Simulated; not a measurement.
**Ligand exchange: MgHF + C2H6S → MgH(SH) + C2H5F**

Species: MgHF `[F][MgH]`, singlet; C2H6S (ethanethiol) `CCS`, singlet; MgH(SH), singlet; C2H5F `CCF`, singlet. The partners trade F for SH: Mg–F and C–SH bonds give way to Mg–SH and C–F.

Shapes, held fixed at every level: PBE0-D4/def2-TZVP. Flexible molecules stand in one conformer, not always the lowest. Programs: an electronic-structure code. The zero-point and thermal change to 298 K, harmonic and unscaled (PBE0-D4/def2-TZVP), is -0.7 kJ/mol.

```json
{"level": "SPW92/def2-TZVPP", "kind": "LDA", "ΔH(298 K) (kJ/mol)": "+66.9", "less CCSD(T)/def2-TZVPP": "-5.4", "core time (sum over the molecules)": "6.7 s"}
{"level": "r2SCAN-D4/def2-TZVPP", "kind": "meta-GGA", "ΔH(298 K) (kJ/mol)": "+68.8", "less CCSD(T)/def2-TZVPP": "-3.5", "core time (sum over the molecules)": "19 s"}
{"level": "B3LYP-D4/def2-TZVPP", "kind": "global hybrid", "ΔH(298 K) (kJ/mol)": "+72.7", "less CCSD(T)/def2-TZVPP": "+0.4", "core time (sum over the molecules)": "15 s"}
{"level": "BHLYP-D4/def2-TZVPP", "kind": "global hybrid", "ΔH(298 K) (kJ/mol)": "+67.5", "less CCSD(T)/def2-TZVPP": "-4.8", "core time (sum over the molecules)": "12 s"}
{"level": "wB97M-V/def2-TZVPP", "kind": "range-separated hybrid", "ΔH(298 K) (kJ/mol)": "+71.5", "less CCSD(T)/def2-TZVPP": "-0.8", "core time (sum over the molecules)": "40 s"}
{"level": "B2PLYP/def2-TZVPP", "kind": "double hybrid", "ΔH(298 K) (kJ/mol)": "+73.7", "less CCSD(T)/def2-TZVPP": "+1.4", "core time (sum over the molecules)": "18 s"}
{"level": "MP2/def2-TZVPP", "kind": "perturbation theory", "ΔH(298 K) (kJ/mol)": "+84.0", "less CCSD(T)/def2-TZVPP": "+11.7", "core time (sum over the molecules)": "–"}
{"level": "CCSD(T)/def2-TZVPP", "kind": "coupled cluster or CI", "ΔH(298 K) (kJ/mol)": "+72.3", "less CCSD(T)/def2-TZVPP": "0.0", "core time (sum over the molecules)": "84 s"}
```

The highest level, CCSD(T)/def2-TZVPP, gives ΔH(298 K) = +72.3 kJ/mol; the levels span +66.9 to +84.0. The column of differences is taken from that level and isn't an error. No measured value is set beside it here. Correlated rows may include outer-core shells of Mg, which these sets cover unevenly. Core time is wall time times threads, on shared x86 and Arm servers, and rough.

Timing: 32 timed runs behind this (inputs of 3 to 9 atoms) needed 0.25 to 50 s of wall time each (median 1.8 s), on 2 to 4 threads of Intel Xeon Platinum 8259CL (where recorded). Of these: BHLYP-D4/def2-TZVPP single point (4 runs), 0.4 to 1.6 s each; B3LYP-D4/def2-TZVPP single point (4 runs), 0.55 to 2 s each; r2SCAN-D4/def2-TZVPP single point (4 runs), 0.85 to 3 s each; wB97M-V/def2-TZVPP single point (4 runs), 1.7 to 6.5 s each; CCSD(T)/def2-TZVPP single point (4 runs), 1 to 15 s each; PBE0-D4/def2-TZVP vibrational analysis (4 runs), 5.5 to 50 s each. The times give a sense of scale, and aren't a controlled comparison. Some hosts were shared, and the program was a development build.
